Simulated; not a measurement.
The input, for the program:

```yaml
crystal:
  periodic: [false, false, false]
  atoms:
    - {symbol: C, position_ang: [-0.000013, -0.230756, 0.823313]}
    - {symbol: N, position_ang: [0.000044, -0.079578, -0.372411]}
    - {symbol: Ga, position_ang: [0.000002, -0.100506, -2.152825]}
    - {symbol: H, position_ang: [-0.000033, 0.410841, 1.701924]}
basis:
  gaussian: {orbitals: STO-3G}
total_charge: 1
magnetization: {spin_polarized: false, initial_magnetization: 2}
correlation: {method: fic_mrcisd_q_relaxed, electrons: outside_noble_gas, active_space: {window: {electrons: 4, orbitals: 3}}}
```

```sh
$ dft run in.yaml --threads 1 --pin off --events-out ev --progress --plain --max-ram 2393MiB
```

Log:

```
323 factors; integrals over basis functions are off by at most 3.9e-5 eV
mean field evaluation 1: about -54207.4164 eV, gradient 4.5e1 eV
mean field evaluation 2: about -54207.4703 eV, gradient 4.5e1 eV
mean field evaluation 4: about -54215.0562 eV, gradient 1.8e1 eV
mean field evaluation 8: about -54216.6820 eV, gradient 4.4e0 eV
mean field evaluation 16: about -54217.1671 eV, gradient 1.8e0 eV
mean field evaluation 32: about -54217.2976 eV, gradient 2.2e-1 eV
mean field evaluation 64: about -54216.9966 eV, gradient 1.9e-1 eV
mean field evaluation 96: about -54210.7973 eV, gradient 7.7e0 eV
mean field evaluation 128: about -54215.4514 eV, gradient 5.9e0 eV
mean field -54217.31804784 eV, -1992.4496884400 hartree, gradient 2.8e-6 eV, S^2 2.000000; 13 other end points of the search recorded, 0 dependent functions left out
reference -54217.31804784 eV, -1992.4496884400 hartree; 23, 21 occupied and 6, 8 virtual orbitals, 323 factors
state -54217.31804784 eV, -1992.4496884400 hartree
contracted CI cycle   1: correlation 0.00000000 eV, 0.0000000000 hartree, residual 1.60e1 eV
contracted CI cycle   2: correlation -4.50570678 eV, -0.1655816702 hartree, residual 3.70e0 eV
contracted CI cycle   3: correlation -4.89111332 eV, -0.1797450993 hartree, residual 1.27e0 eV
contracted CI cycle   4: correlation -4.94091473 eV, -0.1815752673 hartree, residual 4.89e-1 eV
contracted CI cycle   5: correlation -4.94787275 eV, -0.1818309697 hartree, residual 1.38e-1 eV
contracted CI cycle   6: correlation -4.94844318 eV, -0.1818519327 hartree, residual 3.80e-2 eV
contracted CI cycle   7: correlation -4.94848229 eV, -0.1818533700 hartree, residual 1.23e-2 eV
contracted CI cycle   8: correlation -4.94848645 eV, -0.1818535228 hartree, residual 4.36e-3 eV
contracted CI cycle   9: correlation -4.94848695 eV, -0.1818535413 hartree, residual 1.37e-3 eV
state -54217.31804784 eV, -1992.4496884400 hartree; corrected -54222.94041695 eV, -1992.6563066938 hartree
WARN: 1 active orbitals are nearly empty or full. The corrections depend on them more than the energy does, and are more stable in an active space without them
Total energy: -54222.94041695 eV, -1992.6563066938 hartree
```

Ran on 1 thread of AMD EPYC 7B13, shared host: 2.9 s wall, 0.19 GiB peak host memory.
